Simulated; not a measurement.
Bond length: HF/STO-3G against CCSD(T) for 14 species with C–H bonds (Å; each level at its own relaxed geometries; where no basis is named, def2-TZVP; correlated levels with the program's default frozen cores; DFT functionals carry a dispersion term only where D3 is named; B3LYP without a tag has the VWN-RPA local term).

```
species                         quantity  HF/STO-3G
-------------------------  -------------  ---------
[CH3O]+, singlet           mean C–H bond      1.114
[CHF2]+, singlet           mean C–H bond      1.132
acetylene, singlet         mean C–H bond      1.065
[CH2F]+, singlet           mean C–H bond      1.127
[CHO]+, singlet            mean C–H bond      1.129
BH2(CH3), singlet          mean C–H bond      1.085
[Be(Me)]+, singlet         mean C–H bond      1.090
hydrogen cyanide, singlet  mean C–H bond      1.070
methane, singlet           mean C–H bond      1.083
[CH2N]+, singlet           mean C–H bond      1.107
fluoromethane, singlet     mean C–H bond      1.097
Li(Me), singlet            mean C–H bond      1.083
CH3 (charge +1), singlet   mean C–H bond      1.120
[Mg(Me)]+, singlet         mean C–H bond      1.083
```

[CH3O]+ here is protonated formaldehyde, H2C=OH+, not the methoxy cation.

Predict the sign and size of the difference between HF/STO-3G and CCSD(T) for these rows.

Over these rows HF/STO-3G lies above CCSD(T) in 7 and below it in 6. Mean signed difference +0.009 Å (median +0.002), mean absolute 0.016 Å. Range: -0.018 (Li(Me), singlet) to +0.036 ([CHF2]+, singlet); nearest: hydrogen cyanide, singlet.

```
species                         quantity  HF/STO-3G  B3LYP/6-31G*  CCSD(T)  HF/STO-3G − CCSD(T)
-------------------------  -------------  ---------  ------------  -------  -------------------
Li(Me), singlet            mean C–H bond      1.083         1.102    1.101               -0.018
BH2(CH3), singlet          mean C–H bond      1.085         1.099    1.098               -0.012
methane, singlet           mean C–H bond      1.083         1.093    1.091               -0.008
[Mg(Me)]+, singlet         mean C–H bond      1.083         1.092    1.091               -0.008
[Be(Me)]+, singlet         mean C–H bond      1.090         1.098    1.096               -0.006
acetylene, singlet         mean C–H bond      1.065         1.067    1.066               -0.001
hydrogen cyanide, singlet  mean C–H bond      1.070         1.070    1.070                0.000
fluoromethane, singlet     mean C–H bond      1.097         1.096    1.092               +0.004
[CH3O]+, singlet           mean C–H bond      1.114         1.093    1.091               +0.023
[CH2N]+, singlet           mean C–H bond      1.107         1.085    1.083               +0.024
CH3 (charge +1), singlet   mean C–H bond      1.120         1.095    1.093               +0.028
[CH2F]+, singlet           mean C–H bond      1.127         1.097    1.096               +0.031
[CHO]+, singlet            mean C–H bond      1.129         1.099    1.097               +0.032
[CHF2]+, singlet           mean C–H bond      1.132         1.097    1.097               +0.036
```

CCSD(T) is a level with limits of its own, so these are differences from it and not errors. How the rows were picked: each rests on the lowest structure that CCSD(T) found for a species, here main-group singlets alone whose bonds of this kind lie within 0.06 Å of each other, and only if it has the bonds drawn (isomer and cluster sets apart). 21 such values of this class stand on points that pass the checks (modes over 15 cm⁻¹, clear bonding, no singlet with degenerate open orbitals and, where defined, T1 under 0.022 for singlets or 0.03 for open shells and <S²> within 0.1 of the pure value); d metals and atoms beyond krypton are not taken. For 14 of them HF/STO-3G reaches like points (same bonds, angles within 12°, torsions within 30°, angle sums at three-coordinate atoms within 8°) that pass too; the other 7 are left out, so the spread may be understated. All of them are shown. Differences are taken before rounding.

[Mg(Me)]+, singlet: The log notes that the restricted HF determinant, a minimum among restricted ones, is lowered by spin polarisation, as is common in HF with low-lying triplets, stretched bonds or diradicals.
